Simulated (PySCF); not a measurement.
Numbering as in the mapped SMILES `[CH2:1]=[C:2]=[CH:3][CH2:4][CH2:5][CH3:6]`; H(Xn) means a hydrogen on atom n.

Geometry: PBE0-D3(BJ)/def2-SVP; GIAO shifts from PySCF 2.14.0 with density-fitted response routines, gas phase, non-relativistic, averaged over equivalent atoms.

At PBE0/6-31G* (104 basis functions, 6.8 s wall time on 1 thread of an x86-64 server CPU, shared host):
```csv
atoms,δ (ppm)
C2,201.3
C3,87.5
C1,72.1
C4,32.6
C5,25.5
C6,15.9
H(C3),5.10
H(C1),4.50
H(C4),1.96
H(C5),1.47
H(C6),1.00
```

Referencing at the same level of theory: $^{13}$C (σ = 194.14 ppm) and $^{1}$H (σ = 31.96 ppm) vs TMS.

Question: What do these become at PBE0/6-311+G(2d,p)?

Answer: 
```tsv
atoms	δ at PBE0/6-311+G(2d,p)	change
C2	219.7	+18.4
C3	94.9	+7.4
C1	75.6	+3.5
C4	35.5	+2.9
C5	27.9	+2.4
C6	15.5	-0.4
H(C3)	5.30	+0.20
H(C1)	4.77	+0.27
H(C4)	1.92	-0.04
H(C5)	1.33	-0.14
H(C6)	0.94	-0.06
```

Shifts are taken against calculated references (same method and geometry level): TMS for $^{13}$C (186.44 ppm), $^{1}$H (31.51 ppm).

The largest change is at C2 (central carbon of an allene). Cost: 222 basis functions, 19 s wall time on 1 thread of an x86-64 server CPU, shared host. The order of the carbon signals is the same at both levels.
